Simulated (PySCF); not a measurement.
Computed NMR parameters against published values

Numbering as in the mapped SMILES `[Cl:1][c:2]1[cH:3][cH:4][cH:5][s:6]1`. Each H is labelled by its parent atom.

Published estimates (parent shift plus substituent increments) and measurements: δ ¹H H(C5) 6.92; H(C3) 6.79; H(C4) 6.74 ppm (estimated from measurements, as parent shift plus tabulated substituent increment; solution, not stated per compound (mostly CDCl3 or CCl4); Pretsch, Buehlmann, Badertscher, Structure Determination of Organic Compounds, 4th ed. (2009)).

Computed data (PySCF): PBE0-D3(BJ)/def2-SVP geometry, PBE0/pcSseg-1 with gauge-including orbitals. A single conformation, in vacuum, non-relativistic Hamiltonian.

Problem. Set the calculated values beside the experiment.

Solution. 
Reference values: estimated from measurements, as parent shift plus tabulated substituent increment (solution, not stated per compound (mostly CDCl3 or CCl4); Pretsch, Buehlmann, Badertscher, Structure Determination of Organic Compounds, 4th ed. (2009)).
```tsv
atoms	quantity	reference	computed	computed, scaled
H(C5)	δ ¹H	6.92	6.91	6.77
H(C3)	δ ¹H	6.79	6.96	6.82
H(C4)	δ ¹H	6.74	6.96	6.82
```

Computed shifts are σ(ref) − σ with the named reference compound (TMS for H and C) calculated as an isolated molecule at the same level. The measured values may be among those fitted. Shieldings were converted by linear fits to measured shifts (mostly CDCl3, TMS scale, for H and C): ¹H (scatter 0.21 ppm rms). A few per cent of atoms miss by over 2 rms, more outside the fitted compound classes.

Problem. How far are the unscaled ¹H shifts from the references?

Solution. Mean signed difference +0.13 ppm, mean absolute 0.13 ppm over 3 comparisons; the largest is +0.22 ppm at H(C4) (hydrogen on an aromatic CH).

Time and hardware: the PBE0/pcSseg-1 NMR shielding run behind this (9 atoms in its input) took 12 s of wall time on one thread (processor not recorded).
